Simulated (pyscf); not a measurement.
Thermochemistry of product channels of O=Hf(OH)–OH (SMILES [O]=[Hf]([OH])[OH]) + HF (SMILES F) on the singlet surface, in kJ/mol, from ωB97M-D3(BJ)/def2-TZVP energies (ideal gas, 1 atm, RRHO with modes under 100 cm⁻¹ raised to 100, one conformer, R ln 2 for chiral ones without a mode under 150 cm⁻¹). Single points on ωB97X-D3(BJ)/def2-SVP structures (PySCF, gas phase).

| products | ΔE | ΔH(298 K) | ΔG(600 K) | ΔG(1200 K) |
|---|---|---|---|---|
| O=Hf(OH)–F (SMILES [O]=[Hf]([OH])[F]) + H₂O (SMILES O) | -44.7 | -42.2 | -45.5 | (withheld) |
| HO–Hf(OH)(OH)–F (SMILES [OH][Hf]([OH])([OH])[F]) | -396.0 | -392.0 | -314.7 | -244.1 |

Task: What belongs in the gaps?

Result: 
- O=Hf(OH)–F (SMILES [O]=[Hf]([OH])[F]) + H₂O (SMILES O), ΔG(1200 K): -44.4

These are energies of the channels, which say nothing of barriers. Elements past Kr carry the def2 core potentials, without spin-orbit coupling.
